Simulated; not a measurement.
Input file:

```yaml
crystal:
  periodic: [false, false, false]
  atoms:
    - {symbol: Hf, position_ang: [0.050000, 0.050000, 3.421000]}
    - {symbol: Cl, position_ang: [0.000000, 0.000000, 3.371000]}
basis:
  gaussian: {orbitals: def2-SVP}
magnetization: {spin_polarized: false, initial_magnetization: 5}
correlation: {active_space: {ras: {orbitals: [3, 5, 33], electrons: 11, max_holes: 2, max_particles: 2}, fixed_orbitals: true}}
scf: {lower_state_search: off}
```

```sh
$ dft run in.yaml --threads 1 --pin off --events-out ev --progress --plain --max-ram 2393MiB
```

(1) One thing in this input was set wrong on purpose, beside settings that are merely unusual. What is the gravest fault, and what does the program do?

Results:

(1) Atoms on top of each other. How the run ends: converged.
```
these checks for a lower state are left out or cut short: stability, starts, cluster_reference, orbital_swaps, neighbouring_geometries, increment
482 factors; integrals over basis functions are off by at most 4.9e-5 eV
mean field evaluation 1: about 25846.9924 eV, gradient 4.5e2 eV
mean field evaluation 2: about 25838.7163 eV, gradient 4.5e2 eV
mean field evaluation 4: about 25612.1486 eV, gradient 8.7e1 eV
mean field evaluation 8: about 25597.1206 eV, gradient 5.1e1 eV
mean field evaluation 16: about 25590.3626 eV, gradient 1.3e0 eV
mean field evaluation 32: about 25589.4421 eV, gradient 1.9e-1 eV
mean field evaluation 64: about 25589.1110 eV, gradient 4.5e-4 eV
a density is far from that of the atoms, so the factors are made again for it
579 factors; integrals over basis functions are off by at most 5.7e-6 eV
mean field evaluation 96: about 25590.3608 eV, gradient 1.3e0 eV
mean field evaluation 128: about 25589.1106 eV, gradient 6.9e-5 eV
mean field 25589.11055018 eV, 940.3824677971 hartree, gradient 3.1e-6 eV, S^2 8.750000; 1 other end points of the search recorded, 0 dependent functions left out
reference 25589.11055018 eV, 940.3824677971 hartree; 17, 12 occupied and 33, 38 virtual orbitals, 579 factors
state 25586.21441721 eV, 940.2760368734 hartree
Total energy: 25586.21441721 eV, 940.2760368734 hartree
Checks for a lower state left out: stability, starts, cluster_reference, orbital_swaps, neighbouring_geometries, increment
```

Cost: the calculation behind this (2 atoms in its input) needed 42 s of wall time on one thread of Arm Neoverse V1. The host was shared, so the time is rough. The program was a development build.
